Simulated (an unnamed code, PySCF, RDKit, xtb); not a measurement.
**H3NO2: a search for the lowest isomer**

Given the formula H3NO2 and nothing else, which arrangement of the atoms is the most stable in the gas at 298.15 K, and what are its properties?

Plan: many cheap relaxations first (GFN2-xTB), then density-functional screening, relaxation at B3LYP-D3(BJ)/def2-SVP, vibrations and a final energy. The numbers are computed, not measured.

4 further runs of the same task are left out: 4 set aside as unsound or not needed.

**1. Candidates**

A program enumerates the bonding patterns with one Lewis structure each (two rings at most, one unusual centre or charged pair), with their diastereomers. O–O, O–halogen and N–halogen bonds and N–N–N chains are not drawn. That gives 2 candidates.

| label | SMILES | spin |
| --- | --- | --- |
| c580 | [O-][NH2+]O | singlet |
| c758 | ONO | singlet |

Candidates are built by distance geometry, with a force field where one applies, in up to four conformers (letters a to d). 5 starts with atoms placed at random are added, to find patterns that the rules miss.

**2. Search with GFN2-xTB**

All 7 starts are relaxed the same way. One of them, c553 (atoms placed at random), in full:

Input file start.xyz:

```xyz
6
c553
N      0.234870     0.978260     0.563480
O      0.408980    -0.916670    -0.098220
O     -0.668030     0.172380    -0.890450
H     -0.021920     1.535830    -0.470910
H     -0.692590    -1.203560    -0.350260
H     -1.404080    -0.592170    -1.366100
```

Launch:

```bash
$ xtb start.xyz --gfn 2 --opt
```

The log of the run, shortened:

```text
* xtb version 6.7.1
[...]
          :  # basis functions                  15          :
[...]
          :  # electrons                        20          :
[...]
          :  Hamiltonian                  GFN2-xTB          :
[...]
          :  net charge                          0          :
          :  unpaired electrons                  0          :
[...]
   *** convergence criteria satisfied after 23 iterations ***
[...]
   *** GEOMETRY OPTIMIZATION CONVERGED AFTER 46 ITERATIONS ***
[...]
   *** convergence criteria satisfied after 3 iterations ***
[...]
         ::                     SUMMARY                     ::
         :::::::::::::::::::::::::::::::::::::::::::::::::::::
         :: total energy             -12.374354737632 Eh    ::
         :: gradient norm              0.000999433505 Eh/a0 ::
         :: HOMO-LUMO gap              2.231946112186 eV    ::
         ::.................................................::
         :: SCC energy               -12.429010454475 Eh    ::
         :: -> isotropic ES            0.046153925301 Eh    ::
         :: -> anisotropic ES         -0.003361439261 Eh    ::
         :: -> anisotropic XC          0.009842373365 Eh    ::
         :: -> dispersion             -0.001370435839 Eh    ::
         :: repulsion energy           0.054655716844 Eh    ::
         :: add. restraining           0.000000000000 Eh    ::
         :: total charge               0.000000000000 e     ::
         :::::::::::::::::::::::::::::::::::::::::::::::::::::
[...]
        10        2.0000           -0.4058322             -11.0433 (HOMO)
        11                         -0.3238097              -8.8113 (LUMO)
[...]
     #   Z          covCN         q      C6AA      α(0)
     1   7 N        1.781    -0.224    26.710     7.654
     2   8 O        1.943    -0.041    14.997     5.230
     3   8 O        1.025    -0.548    24.776     6.678
     4   1 H        0.859     0.157     1.357     1.825
     5   1 H        0.802     0.380     0.523     1.136
     6   1 H        0.805     0.276     0.796     1.402
[...]
     #   Z sym  total        # sym  WBO       # sym  WBO       # sym  WBO
 ---------------------------------------------------------------------------
     1   7 N    2.838 --     2 O    1.366     4 H    0.954     3 O    0.512
     2   8 O    2.612 --     1 N    1.366     5 H    0.827     3 O    0.417
     3   8 O    1.855 --     6 H    0.921     1 N    0.512     2 O    0.417
     4   1 H    0.975 --     1 N    0.954
     5   1 H    0.855 --     2 O    0.827
     6   1 H    0.924 --     3 O    0.921
 ---------------------------------------------------------------------------
[...]
molecular dipole:
                 x           y           z       tot (Debye)
 q only:        0.714      -0.069       0.160
   full:        0.762      -0.052      -0.247       2.040
molecular quadrupole (traceless):
[...]
          | TOTAL ENERGY              -12.374354737632 Eh   |
          | GRADIENT NORM               0.000999433505 Eh/α |
          | HOMO-LUMO GAP               2.231946112186 eV   |
           -------------------------------------------------
[...]
```

**3. Distinct minima at GFN2-xTB**

7 of the 7 relaxations converged; 2 ended on a minimum already found. 5 distinct structures remain:

| label | start | SMILES after | spin | energy (kcal/mol) | note |
| --- | --- | --- | --- | --- | --- |
| c758a | drawn | ONO | singlet | 0.0 |  |
| c903 | random | ONO | singlet | 0.7 |  |
| c580a | drawn | [O-][NH2+]O | singlet | 26.0 |  |
| c819 | random | [N][OH].[OH2] ‡ | singlet | 55.8 | fell apart |
| c553 | random | [H]/N=[O+]/[H].[OH-] | singlet | 63.1 | fell apart |

‡ marks the bonded skeleton alone, with all bonds drawn single: no Lewis structure was assigned that passes a check against the bond lengths.

**4. Screening with a density functional**

A choice of the minima (the low ones first, few conformers of a pattern, up to a cap) and the lowest that fell apart get a single point at r2SCAN-D4/def2-SVP on the tight-binding geometry, and one at HF/STO-3G for comparison. The lowest singlets are also tried as triplets at the same geometry (label ending in t). The first, c758a:

Input file input.yaml:

```yaml
crystal:
  periodic: [false, false, false]
  atoms:
    - symbol: N
      position_ang: [-1.166650, -0.705353, 1.212361]
    - symbol: O
      position_ang: [0.101626, -0.269949, 0.757335]
    - symbol: O
      position_ang: [-2.163217, 0.176215, 0.727187]
    - symbol: H
      position_ang: [0.459373, 0.299097, 1.453698]
    - symbol: H
      position_ang: [-1.328591, -1.561987, 0.677819]
    - symbol: H
      position_ang: [-2.293629, 0.844036, 1.415405]
basis:
  gaussian: {orbitals: def2-SVP}
hamiltonian: {xc: {name: r2SCAN}, dispersion: d4}
scf: {lower_state_search: "off"}
```

Launch:

```bash
$ dft run input.yaml --threads 1 --pin off --max-ram 2610MiB --events-out events.jsonl --progress --plain --runs-dir runs
```

The log of the run, shortened:

```text
Warning: RAYON_NUM_THREADS=1 ignored (pool sized by the plan → 1); use --threads N
Functional definition: r2SCAN
  name "r2SCAN"
[...]
632 factors; their error is unknown
[...]
mean field -5622.47266555 eV, -206.6220594100 hartree, gradient 2.1e-6 eV, S^2 0.000000; 0 other end points of the search recorded, 0 dependent functions left out
reference -5622.47267195 eV, -206.6220596454 hartree; 13, 13 occupied and 44, 44 virtual orbitals, 632 factors
Total energy: -5622.48471204 eV, -206.6225021103 hartree
Checks for a lower state left out: stability, starts, cluster_reference, orbital_swaps, neighbouring_geometries, increment
```

Wall time 1.8 s (1 thread of Intel Xeon at 2.50GHz (Skylake/Cascade Lake), shared host).

Relative energies in kcal/mol, each column from its lowest structure that stays in one piece:

| label | SMILES | spin | GFN2-xTB | HF/STO-3G | r2SCAN-D4/def2-SVP |
| --- | --- | --- | --- | --- | --- |
| c758a | ONO | singlet | 0.0 | 0.0 | 0.0 |
| c903 | ONO | singlet | 0.7 | 2.6 | 1.1 |
| c580a | [O-][NH2+]O | singlet | 26.0 | 78.3 | 12.8 |
| c819 | [N][OH].[OH2] ‡ | singlet | 55.8 | 54.2 | 43.3 |
| c580at | [O-][NH2+]O | triplet | – | – | 136.2 |
| c758at | ONO | triplet | – | – | 140.1 |

‡ marks the bonded skeleton alone, with all bonds drawn single: no Lewis structure was assigned that passes a check against the bond lengths.

**5. Refinement at B3LYP-D3(BJ)/def2-SVP**

3 candidates are relaxed at B3LYP-D3(BJ)/def2-SVP (chosen among the lowest in one piece). The first, c758a:

Input file input.yaml:

```yaml
crystal:
  periodic: [false, false, false]
  atoms:
    - {symbol: N, position_ang: [-1.166650, -0.705353, 1.212361]}
    - {symbol: O, position_ang: [0.101626, -0.269949, 0.757335]}
    - {symbol: O, position_ang: [-2.163217, 0.176215, 0.727187]}
    - {symbol: H, position_ang: [0.459373, 0.299097, 1.453698]}
    - {symbol: H, position_ang: [-1.328591, -1.561987, 0.677819]}
    - {symbol: H, position_ang: [-2.293629, 0.844036, 1.415405]}
basis:
  gaussian: {orbitals: def2-SVP}
hamiltonian: {xc: {name: B3LYP}, dispersion: d3bj}
scf: {lower_state_search: off}
relax: {f_tol: 0.003}
```

Launch:

```bash
$ dft run input.yaml --threads 1 --pin off --max-ram 2610MiB --events-out events.jsonl --progress --plain --runs-dir runs
```

The log of the run, shortened:

```text
Warning: RAYON_NUM_THREADS=1 ignored (pool sized by the plan → 1); use --threads N
[...]
Functional definition: B3LYP
  name "B3LYP"
[...]
611 factors; integrals over basis functions are off by at most 3.8e-4 eV
[...]
mean field -5625.35796145 eV, -206.7280920788 hartree, gradient 2.1e-6 eV, S^2 0.000000; 0 other end points of the search recorded, 0 dependent functions left out
[...]
reference -5625.35811301 eV, -206.7280976485 hartree; 13, 13 occupied and 44, 44 virtual orbitals, 611 factors
relax step   1: F+E_penalty+E_count = -5625.45265273 eV  Δ(F+E_penalty+E_count) = +0.000e0 eV  max|allowed force component| = 9.330e-1 eV/Å  Δτ_max = 0.0000 Å  (14 SCF iters, accepted)
[...]
relax step   6: F+E_penalty+E_count = -5625.50636035 eV  Δ(F+E_penalty+E_count) = -1.024e-4 eV  max|allowed force component| = 3.781e-3 eV/Å  Δτ_max = 0.0066 Å  (19 SCF iters, accepted)
[...]
relax step   7: F+E_penalty+E_count = -5625.50636217 eV  Δ(F+E_penalty+E_count) = -1.816e-6 eV  max|allowed force component| = 2.359e-4 eV/Å  Δτ_max = 0.0007 Å  (12 SCF iters, accepted)
Total energy: -5625.50651366 eV, -206.7335512716 hartree
Atom 0 at    -1.155516    -0.646745     1.236087 Å, force    -0.000021    -0.000236    -0.000135 eV/Å
Atom 1 at     0.100231    -0.251436     0.718396 Å, force    -0.000063    -0.000032    -0.000149 eV/Å
Atom 2 at    -2.152659     0.193646     0.687808 Å, force     0.000054    -0.000007    -0.000185 eV/Å
Atom 3 at     0.511245     0.215130     1.459781 Å, force     0.000075     0.000046     0.000125 eV/Å
Atom 4 at    -1.319842    -1.513887     0.721177 Å, force     0.000021     0.000199     0.000200 eV/Å
Atom 5 at    -2.374548     0.785352     1.420555 Å, force    -0.000065     0.000030     0.000144 eV/Å
Dipole moment:     0.013357     0.091298     0.346004 e Å
Checks for a lower state left out: stability, starts, cluster_reference, orbital_swaps, neighbouring_geometries, increment
```

Run time: 17 s. Hardware: 1 thread of Intel Xeon at 2.50GHz (Skylake/Cascade Lake), shared host.

Energy change by step (eV): 0.0000, -0.0491, -0.0530, -0.0529, -0.0536, -0.0537, -0.0537.

After the run. Bond lengths: N1–O2 1.415 Å, N1–O3 1.415 Å, O2–H4 0.968 Å, N1–H5 1.022 Å, O3–H6 0.968 Å. Angles: O2–N1–O3 108.5°, N1–O2–H4 103.4°, O2–N1–H5 101.3°, O3–N1–H5 101.3°, N1–O3–H6 103.4°.

**6. Ranking at B3LYP-D3(BJ)/def2-SVP**

| label | spin | r2SCAN-D4/def2-SVP (kcal/mol) | B3LYP-D3(BJ)/def2-SVP, relaxed (kcal/mol) | time |
| --- | --- | --- | --- | --- |
| c758a | singlet | 0.0 | 0.0 | 17 s |
| c903 | singlet | 1.1 | 1.3 | 17 s |
| c580a | singlet | 12.8 | 14.9 | 18 s |

c758a: Bond lengths: N1–O2 1.415 Å, N1–O3 1.415 Å, O2–H4 0.968 Å, N1–H5 1.022 Å, O3–H6 0.968 Å. Angles: O2–N1–O3 108.5°, N1–O2–H4 103.4°, O2–N1–H5 101.3°, O3–N1–H5 101.3°, N1–O3–H6 103.4°.

c903: Bond lengths: N1–O2 1.414 Å, N1–O3 1.400 Å, N1–H4 1.026 Å, O2–H5 0.969 Å, O3–H6 0.976 Å. Angles: O2–N1–O3 108.7°, N1–O2–H5 103.5°, O2–N1–H4 101.1°, O3–N1–H4 106.4°, N1–O3–H6 106.8°.

c580a: Bond lengths: N1–O2 1.259 Å, N1–O3 1.550 Å, N1–H4 1.043 Å, N1–H5 1.043 Å, O3–H6 0.974 Å. Angles: O2–N1–O3 115.8°, O2–N1–H4 116.5°, O2–N1–H5 116.5°, O3–N1–H4 98.5°, O3–N1–H5 98.5°, N1–O3–H6 97.8°, H4–N1–H5 108.1°.

**7. Harmonic analysis of the finalists**

The lowest few in one piece go on as finalists. Harmonic vibrations at B3LYP-D3(BJ)/def2-SVP test each finalist and give the zero-point energy and the thermal terms. The first, c758a:

Input file input.yaml:

```yaml
crystal:
  periodic: [false, false, false]
  atoms:
    - symbol: "N"
      position_ang: [-1.155516, -0.646745, 1.236087]
    - symbol: O
      position_ang: [0.100231, -0.251436, 0.718396]
    - symbol: O
      position_ang: [-2.152659, 0.193646, 0.687808]
    - symbol: H
      position_ang: [0.511245, 0.215130, 1.459781]
    - symbol: H
      position_ang: [-1.319842, -1.513887, 0.721177]
    - symbol: H
      position_ang: [-2.374548, 0.785352, 1.420555]
basis:
  gaussian:
    orbitals: def2-SVP
hamiltonian:
  xc: {name: B3LYP}
  dispersion: d3bj
scf:
  lower_state_search: off
phonons: {}
```

Launch:

```bash
$ dft run input.yaml --threads 1 --pin off --max-ram 2610MiB --events-out events.jsonl --progress --plain --runs-dir runs
```

The log of the run, shortened:

```text
Warning: RAYON_NUM_THREADS=1 ignored (pool sized by the plan → 1); use --threads N
[... 2 set-up lines as earlier in the session ...]
[...]
611 factors; integrals over basis functions are off by at most 3.9e-4 eV
[...]
mean field -5625.41187951 eV, -206.7300735307 hartree, gradient 1.9e-6 eV, S^2 0.000000; 0 other end points of the search recorded, 0 dependent functions left out
[...]
reference -5625.41203125 eV, -206.7300791072 hartree; 13, 13 occupied and 44, 44 virtual orbitals, 611 factors
[...]
611 factors; integrals over basis functions are off by at most 3.9e-4 eV
mean field -5625.41178633 eV, -206.7300701067 hartree, gradient 3.0e-6 eV, S^2 0.000000; 0 other end points of the search recorded, 0 dependent functions left out
[...]
reference -5625.41193810 eV, -206.7300756841 hartree; 13, 13 occupied and 44, 44 virtual orbitals, 611 factors
[...]
611 factors; integrals over basis functions are off by at most 3.9e-4 eV
[...]
reference -5625.41193142 eV, -206.7300754387 hartree; 13, 13 occupied and 44, 44 virtual orbitals, 611 factors
Total energy: -5625.50651013 eV, -206.7335511420 hartree
Atom 0 at    -1.155516    -0.646745     1.236087 Å, force    -0.000007    -0.000130    -0.000201 eV/Å
Atom 1 at     0.100231    -0.251436     0.718396 Å, force    -0.000046    -0.000057    -0.000121 eV/Å
Atom 2 at    -2.152659     0.193646     0.687808 Å, force     0.000034    -0.000024    -0.000149 eV/Å
Atom 3 at     0.511245     0.215130     1.459781 Å, force     0.000064     0.000027     0.000123 eV/Å
Atom 4 at    -1.319842    -1.513887     0.721177 Å, force     0.000018     0.000176     0.000208 eV/Å
Atom 5 at    -2.374548     0.785352     1.420555 Å, force    -0.000064     0.000008     0.000140 eV/Å
Dipole moment:     0.013358     0.091299     0.346004 e Å
Vibrations: 305.15 453.62 547.81 895.08 956.52 1136.13 1314.03 1459.41 1543.40 3483.47 3787.10 3787.38 cm⁻¹, zero-point energy 1.219329 eV
Checks for a lower state left out: stability, starts, cluster_reference, orbital_swaps, neighbouring_geometries, increment
```

It took 65 s on 1 thread of Intel Xeon at 2.50GHz (Skylake/Cascade Lake), shared host.

**8. Zero-point energy and free-energy terms**

At 298.15 K and 1 atm, ideal gas, rigid rotor and harmonic oscillator:

| label | SMILES | spin | point group | lowest mode (cm⁻¹) | zero-point (kcal/mol) | G − E (kcal/mol) |
| --- | --- | --- | --- | --- | --- | --- |
| c758a | ONO | singlet | Cs | 305 | 28.1 | 12.5 |
| c903 | ONO | singlet | C1 | 402 | 28.0 | 12.1 |
| c580a | [O-][NH2+]O | singlet | Cs | 195 | 27.8 | 12.0 |

Chiral structures get −RT ln 2 for their mirror image.

**9. Energies at the top level**

Each finalist gets a single point at CCSD(T)/def2-TZVPP.

c758a, CCSD(T)/def2-TZVPP:

Input file input.yaml:

```yaml
crystal:
  periodic: [false, false, false]
  atoms:
    - {symbol: N, position_ang: [-1.155516, -0.646745, 1.236087]}
    - {symbol: O, position_ang: [0.100231, -0.251436, 0.718396]}
    - {symbol: O, position_ang: [-2.152659, 0.193646, 0.687808]}
    - {symbol: H, position_ang: [0.511245, 0.215130, 1.459781]}
    - {symbol: H, position_ang: [-1.319842, -1.513887, 0.721177]}
    - {symbol: H, position_ang: [-2.374548, 0.785352, 1.420555]}
basis:
  gaussian: {orbitals: def2-TZVPP}
correlation: {method: ccsd_t, frozen_orbitals: {H: 0, O: 1, "N": 1}}
magnetization: {spin_polarized: false, initial_magnetization: 0}
```

Launch:

```bash
$ dft run input.yaml --threads 1 --pin off --max-ram 2610MiB --events-out events.jsonl --progress --plain --runs-dir runs
```

The log of the run, shortened:

```text
Warning: RAYON_NUM_THREADS=1 ignored (pool sized by the plan → 1); use --threads N
Functional definition: HF
  name "HF"
[...]
847 factors; integrals over basis functions are off by at most 7.8e-4 eV
[...]
mean field -5602.59267000 eV, -205.8914830488 hartree, gradient 1.5e-6 eV, S^2 0.000000; 0 other end points of the search recorded, 0 dependent functions left out
3 core orbitals not correlated: weight in the atoms' cores, before any rotation towards them, 1.000 or more for the frozen orbitals, at most 0.000 for the correlated occupied ones
reference -5602.59267000 eV, -205.8914830488 hartree; 10, 10 occupied and 122, 122 virtual orbitals, 847 factors
second order -19.06341504 eV of doubles, -0.00000000 eV of singles
cycle   1  -18.83688306 eV  change    2.3e-1 eV  update   8.7e-2
[...]
cycle  10  -19.38661201 eV  change    1.1e-5 eV  update   1.2e-5
perturbative correction -0.74322254 eV, -0.0273129247 hartree
Total energy: -5622.72250455 eV, -206.6312408240 hartree
```

Run time: 34 s. Hardware: 1 thread of Intel Xeon at 2.50GHz (Skylake/Cascade Lake), shared host; peak memory 0.79 GiB.

**10. c903 at CCSD(T)/def2-TZVPP**

Input file input.yaml:

```yaml
crystal:
  periodic: [false, false, false]
  atoms:
    - {symbol: N, position_ang: [-0.858527, 0.732836, -0.755701]}
    - {symbol: O, position_ang: [-0.436831, 1.023629, 0.562143]}
    - {symbol: O, position_ang: [-0.164158, -0.395303, -1.209644]}
    - {symbol: H, position_ang: [-1.825163, 0.431668, -0.592081]}
    - {symbol: H, position_ang: [0.274627, 1.668653, 0.434453]}
    - {symbol: H, position_ang: [-0.215628, -1.062712, -0.498950]}
basis:
  gaussian:
    orbitals: def2-TZVPP
correlation:
  method: ccsd_t
  frozen_orbitals: {H: 0, O: 1, "N": 1}
```

Launch:

```bash
$ dft run input.yaml --threads 1 --pin off --max-ram 2610MiB --events-out events.jsonl --progress --plain --runs-dir runs
```

The log of the run, shortened:

```text
Warning: RAYON_NUM_THREADS=1 ignored (pool sized by the plan → 1); use --threads N
[... 2 set-up lines as earlier in the session ...]
[...]
847 factors; integrals over basis functions are off by at most 1.0e-3 eV
[...]
mean field -5602.56297554 eV, -205.8903917977 hartree, gradient 2.5e-6 eV, S^2 0.000000; 0 other end points of the search recorded, 0 dependent functions left out
3 core orbitals not correlated: weight in the atoms' cores, before any rotation towards them, 1.000 or more for the frozen orbitals, at most 0.000 for the correlated occupied ones
reference -5602.56297554 eV, -205.8903917977 hartree; 10, 10 occupied and 122, 122 virtual orbitals, 847 factors
second order -19.03380985 eV of doubles, -0.00000000 eV of singles
cycle   1  -18.81748029 eV  change    2.2e-1 eV  update   8.6e-2
[...]
cycle  10  -19.35926600 eV  change    1.0e-5 eV  update   1.1e-5
perturbative correction -0.73920303 eV, -0.0271652102 hartree
Total energy: -5622.66144458 eV, -206.6289969113 hartree
```

Run time: 33 s. Hardware: 1 thread of Intel Xeon at 2.50GHz (Skylake/Cascade Lake), shared host; peak memory 0.79 GiB.

**11. The ranking**

Energies in kcal/mol from c758a; G adds the thermal terms to the CCSD(T)/def2-TZVPP energy. The columns left of the relaxed level are at the tight-binding geometries.

| label | SMILES | spin | GFN2-xTB | HF/STO-3G | r2SCAN-D4/def2-SVP | B3LYP-D3(BJ)/def2-SVP | HF/def2-TZVPP | MP2/def2-TZVPP | CCSD(T)/def2-TZVPP | G | share at equilibrium | T1 |
| --- | --- | --- | --- | --- | --- | --- | --- | --- | --- | --- | --- | --- |
| c758a | ONO | singlet | 0.0 | 0.0 | 0.0 | 0.0 | 0.0 | 0.0 | 0.0 | 0.0 | 83.5 % | 0.012 |
| c903 | ONO | singlet | 0.7 | 2.6 | 1.1 | 1.3 | 0.7 | 1.4 | 1.4 | 1.0 | 16.5 % | 0.012 |
| c580a | [O-][NH2+]O | singlet | 26.0 | 78.3 | 12.8 | 14.9 | 25.1 | 15.1 | 17.0 | 16.5 | < 0.1 % | 0.019 |

Lowest found: c758a, `ONO`, a singlet of point group Cs. Bond lengths: N1–O2 1.415 Å, N1–O3 1.415 Å, O2–H4 0.968 Å, N1–H5 1.022 Å, O3–H6 0.968 Å. Angles: O2–N1–O3 108.5°, N1–O2–H4 103.4°, O2–N1–H5 101.3°, O3–N1–H5 101.3°, N1–O3–H6 103.4°.

```xyz
6

N    -1.1555   -0.6467    1.2361
O     0.1002   -0.2514    0.7184
O    -2.1527    0.1936    0.6878
H     0.5112    0.2151    1.4598
H    -1.3198   -1.5139    0.7212
H    -2.3745    0.7854    1.4206
```

**12. Density, orbitals and dipole (PBE0/def2-TZVPD)**

Input file input.yaml:

```yaml
crystal:
  periodic: [false, false, false]
  atoms:
    - symbol: "N"
      position_ang: [-1.155516, -0.646745, 1.236087]
    - symbol: O
      position_ang: [0.100231, -0.251436, 0.718396]
    - symbol: O
      position_ang: [-2.152659, 0.193646, 0.687808]
    - symbol: H
      position_ang: [0.511245, 0.215130, 1.459781]
    - symbol: H
      position_ang: [-1.319842, -1.513887, 0.721177]
    - symbol: H
      position_ang: [-2.374548, 0.785352, 1.420555]
basis:
  gaussian:
    orbitals: def2-TZVPD
hamiltonian:
  xc: {name: PBE0}
output: {forces: true, orbitals: {seedname: orbitals}}
```

Launch:

```bash
$ dft run input.yaml --threads 1 --pin off --max-ram 2610MiB --events-out events.jsonl --progress --plain --runs-dir runs
```

The log of the run, shortened:

```text
Warning: RAYON_NUM_THREADS=1 ignored (pool sized by the plan → 1); use --threads N
Functional definition: PBE0
  name "PBE0"
[...]
700 factors; their error is unknown
[...]
mean field -5626.48165232 eV, -206.7693869567 hartree, gradient 1.2e-5 eV, S^2 0.000000; 0 other end points of the search recorded, 0 dependent functions left out
[...]
reference -5626.48168963 eV, -206.7693883277 hartree; 13, 13 occupied and 131, 131 virtual orbitals, 700 factors
Total energy: -5626.48168963 eV, -206.7693883277 hartree
Atom 0 at    -1.155516    -0.646745     1.236087 Å, force    -0.000199    -0.016371    -0.222531 eV/Å
Atom 1 at     0.100231    -0.251436     0.718396 Å, force    -0.201267     0.100653     0.258292 eV/Å
Atom 2 at    -2.152659     0.193646     0.687808 Å, force     0.217635     0.017980     0.263942 eV/Å
Atom 3 at     0.511245     0.215130     1.459781 Å, force    -0.100681    -0.145178    -0.205143 eV/Å
Atom 4 at    -1.319842    -1.513887     0.721177 Å, force     0.041306     0.216596     0.108601 eV/Å
Atom 5 at    -2.374548     0.785352     1.420555 Å, force     0.043205    -0.173679    -0.203160 eV/Å
Dipole moment:     0.012510     0.086024     0.331604 e Å
```

It took 5.7 s on 1 thread of Intel Xeon at 2.50GHz (Skylake/Cascade Lake), shared host.

(Continued in part 2 of 2.)
